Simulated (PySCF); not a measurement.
Geometry:
| atom | x (Å) | y (Å) | z (Å) |
| --- | --- | --- | --- |
| C1 | -0.884 | -0.696 | -0.532 |
| C2 | -0.073 | 0.524 | -0.915 |
| C3 | 1.420 | 0.265 | -0.989 |
| N4 | -0.304 | 1.609 | 0.113 |
| O5 | -0.673 | 2.686 | -0.290 |
| O6 | -0.083 | 1.325 | 1.268 |
| H7 | -0.566 | -1.072 | 0.450 |
| H8 | -1.959 | -0.467 | -0.491 |
| H9 | -0.731 | -1.487 | -1.281 |
| H10 | -0.440 | 0.972 | -1.848 |
| H11 | 1.624 | -0.489 | -1.764 |
| H12 | 1.790 | -0.113 | -0.025 |
| H13 | 1.971 | 1.181 | -1.247 |

Geometry: PBE0-D3(BJ)/def2-SVP; GIAO shifts from PySCF 2.14, gas phase, non-relativistic, averaged over equivalent atoms.

At WP04/pcSseg-1 (137 basis functions, 18 s wall time on 1 thread of an Arm Neoverse V1, shared host):
```
               atoms  δ (ppm)
                  C2     85.1
               C1/C3     23.7
                  N4    426.8
               O5/O6    673.9
                 H10     4.14
H7/H8/H9/H11/H12/H13     1.49
```

References, each an isolated molecule treated in the same way: TMS for ¹³C (σ = 172.44 ppm), ¹H (σ = 31.56 ppm); ¹⁵N (σ = 246.90 ppm) against NH3; H2O for ¹⁷O (σ = 317.54 ppm).

What do these become at LC-wPBE/pcSseg-1?

## Answers


```tsv
atoms	δ at LC-wPBE/pcSseg-1	change
C2	80.0	-5.1
C1/C3	21.4	-2.3
N4	432.3	+5.5
O5/O6	655.7	-18.2
H10	4.07	-0.07
H7/H8/H9/H11/H12/H13	1.44	-0.05
```

Scale: ¹³C (σref 188.56) and ¹H (σref 31.33) vs TMS; NH3 for ¹⁵N (σref 267.73); ¹⁷O (σref 338.72) vs H2O (reference shieldings calculated alike).

The largest change is at O5/O6 (oxygen bonded to N). Cost: 137 basis functions, 26 s wall time on 1 thread of an Arm Neoverse V1, shared host.

Unscaled 17O shifts of doubly bonded oxygen tend to come out too high, by tens of ppm or more. Experimental scales use liquid or dissolved standards, which lie at an offset from isolated NH3 (liquid NH3: subtract about 20 ppm) and H2O (liquid H2O: subtract about 36 ppm). Unscaled 15N shifts of sp2 nitrogen come out 20 to 40 ppm too high even then.
